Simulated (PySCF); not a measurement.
# P2H4 (diphosphine) at 3 levels

Wanted: a comparison of 3 runs (PBE/STO-6G, CCSDTQ/STO-6G, CCSD(T)/STO-6G) of P2H4 (diphosphine). 

The calculation is run with PySCF 2.14.0.

2 further runs of the same task are left out: 2 set aside as unsound or not needed.

### 1 The molecule

P2H4 has 6 atoms, charge 0, and is taken as a singlet. SMILES: `PP`. The P1–H3 distance was set to 1.706 Å, away from the relaxed value.

Bond lengths: P1–P2 2.227 Å, P1–H4 1.422 Å, P2–H5 1.422 Å, P2–H6 1.422 Å. Angles: P1–P2–H5 93.6°, P1–P2–H6 93.6°, P2–P1–H4 93.6°, H5–P2–H6 92.0°. A long bond or contact: P1–H3 1.706 Å.

### 2 A single-point energy at PBE/STO-6G (run 1)

Input file calc.py:

```python
from pyscf import gto, dft

molecule = gto.Mole()
molecule.atom = '''
P      1.015758    -1.803256    -0.543778
P     -0.364309     2.161200    -0.240666
H     -0.939194    -2.875407     1.785791
H     -0.755293    -2.453511    -2.457315
H      1.275973     3.059765    -2.170076
H      1.396160     2.804652     1.684776
'''
molecule.unit = 'bohr'
molecule.max_memory = 1860
molecule.basis = 'sto-6g'
molecule.spin = 0
molecule.verbose = 3
molecule.build()

myscf = dft.RKS(molecule, xc='pbe')
myscf.conv_tol = 1e-10
myscf.grids.level = 5
myscf.kernel()
if not myscf.converged:
    myscf = myscf.newton().run(myscf.mo_coeff, myscf.mo_occ)

etot = myscf.e_tot
print('E(%s) = %.9f' % ('PBE', etot))
```

Started as:

```
OMP_NUM_THREADS=1 python calc.py
```

Standard output:

```text
converged SCF energy = -682.281671173722
E(PBE) = -682.281671174
```

Run time: 4.2 s. Hardware: 1 thread of Intel Xeon Platinum 8375C at 2.90GHz (Ice Lake), shared host; peak memory 0.21 GiB.

### 3 A single-point energy at CCSDTQ/STO-6G (run 2)

Input file run.py:

```python
from pyscf import gto, cc

mol = gto.M(
    atom='''
P      1.015758    -1.803256    -0.543778
P     -0.364309     2.161200    -0.240666
H     -0.939194    -2.875407     1.785791
H     -0.755293    -2.453511    -2.457315
H      1.275973     3.059765    -2.170076
H      1.396160     2.804652     1.684776
''',
    verbose=3,
    basis='sto-6g',
    max_memory=1860,
    unit='bohr',
)

mf = mol.RHF()
mf.conv_tol = 1e-10
mf.kernel()
if not mf.converged:
    mf = mf.newton().run(mf.mo_coeff, mf.mo_occ)

mycc = cc.CCSDTQ(mf, frozen=10)
mycc.kernel()
e_final = mycc.e_tot
print('E = %.10f Eh' % e_final)
```

Started as:

```
OMP_NUM_THREADS=1 python run.py
```

Standard output:

```text
converged SCF energy = -681.351791191143
_make_eris_incore_RCCSDTQ
RCCSDTQ converged
E(RCCSDTQ) = -681.4786814888135   E_corr = -0.1268902976708434
E_corr(same-spin) = -0.00252327644353934
E_corr(oppo-spin) = -0.124367021227304
E = -681.4786814888 Eh
```

Wall time 15 s (1 thread of Intel Xeon Platinum 8375C at 2.90GHz (Ice Lake), shared host); peak memory 0.14 GiB.

### 4 A single-point energy at CCSD(T)/STO-6G (run 3)

Input file run.py:

```python
from pyscf import gto, scf, cc

mol = gto.M(
    atom='''
P    0.537516  -0.954242  -0.287755
P   -0.192784   1.143658  -0.127355
H   -0.497000  -1.521600   0.945000
H   -0.399684  -1.298342  -1.300355
H    0.675216   1.619158  -1.148355
H    0.738816   1.484158   0.891545
''',
    verbose=4,
    basis='sto-6g',
    spin=0,
    max_memory=1860,
)

calc0 = scf.RHF(mol)
calc0.conv_tol = 1e-10
calc0.kernel()
if not calc0.converged:
    calc0 = calc0.newton().run(calc0.mo_coeff, calc0.mo_occ)

mycc = cc.CCSD(calc0, frozen=10)
mycc.kernel()
e_t = mycc.ccsd_t()
energy = mycc.e_tot + e_t
print('Final energy', energy)
```

Started as:

```
OMP_NUM_THREADS=1 python run.py
```

Standard output:

```text
PySCF version 2.14.0

[... 58 lines left out ...]
converged SCF energy = -681.351791150651
[... 1 line left out ...]
******** <class 'pyscf.cc.ccsd.CCSD'> ********
CC2 = 0
CCSD nocc = 7, nmo = 12
frozen orbitals 10
max_cycle = 50
direct = 0
conv_tol = 1e-07
conv_tol_normt = 1e-05
diis_space = 6
diis_start_cycle = 0
diis_start_energy_diff = 1e+09
Init t2, MP2 energy = -681.437402733918  E_corr(MP2) -0.0856115832671495
Init E_corr(CCSD) = -0.0856115832671525
cycle = 1  E_corr(CCSD) = -0.110801954189149  dE = -0.0251903709  norm(t1,t2) = 0.0597334
cycle = 2  E_corr(CCSD) = -0.11978686848031  dE = -0.00898491429  norm(t1,t2) = 0.0245314
cycle = 3  E_corr(CCSD) = -0.126024564344291  dE = -0.00623769586  norm(t1,t2) = 0.0111939
cycle = 4  E_corr(CCSD) = -0.12612161058278  dE = -9.70462385e-05  norm(t1,t2) = 0.00208344
cycle = 5  E_corr(CCSD) = -0.12610119003871  dE = 2.04205441e-05  norm(t1,t2) = 0.000412235
cycle = 6  E_corr(CCSD) = -0.126104626073733  dE = -3.43603502e-06  norm(t1,t2) = 0.000143852
cycle = 7  E_corr(CCSD) = -0.126102411063867  dE = 2.21500987e-06  norm(t1,t2) = 4.74832e-05
cycle = 8  E_corr(CCSD) = -0.126103344748948  dE = -9.33685081e-07  norm(t1,t2) = 1.01478e-05
cycle = 9  E_corr(CCSD) = -0.126103285336299  dE = 5.94126491e-08  norm(t1,t2) = 3.06342e-06
CCSD converged
E(CCSD) = -681.4778944359869  E_corr = -0.126103285336299
CCSD(T) correction = -0.000571245993975005
Final energy -681.4784656819809
```

Run time: 0.95 s. Hardware: 1 thread of Intel Xeon Platinum 8375C at 2.90GHz (Ice Lake), shared host; peak memory 0.1 GiB.

### 5 All runs side by side

```
run           level  integration grid  frozen core orbitals  energy (Eh)  dipole moment (D) of the reference  HOMO energy (eV)  LUMO energy (eV)  wall time
  1      PBE/STO-6G                 5                     –  -682.281671                                0.36             -2.52              3.54      4.2 s
  2   CCSDTQ/STO-6G                 –                    10  -681.478681                                0.36             -6.57              9.26       15 s
  3  CCSD(T)/STO-6G                 –                    10  -681.478466                                0.36             -6.57              9.26     0.95 s
```

### 6 Results

| quantity | value |
| --- | --- |
| run 3: total energy | -681.47847 Eh |
| run 3: dipole moment (Hartree–Fock density) | 0.36 D |
| run 3: HOMO energy (Hartree–Fock orbitals) | -6.57 eV |
| run 3: LUMO energy (Hartree–Fock orbitals) | 9.26 eV |
| run 3: HOMO–LUMO gap (Hartree–Fock orbitals) | 15.83 eV |
| run 3: correlation energy (10 core orbitals frozen) | -126.7 mEh |
| run 3: (T) correction | -0.57 mEh |
| run 3: T1 diagnostic | 0.008 |

In runs 1, 2, 3 the basis is minimal, so the values are rough. All runs together took 20 s, the longest 15 s.
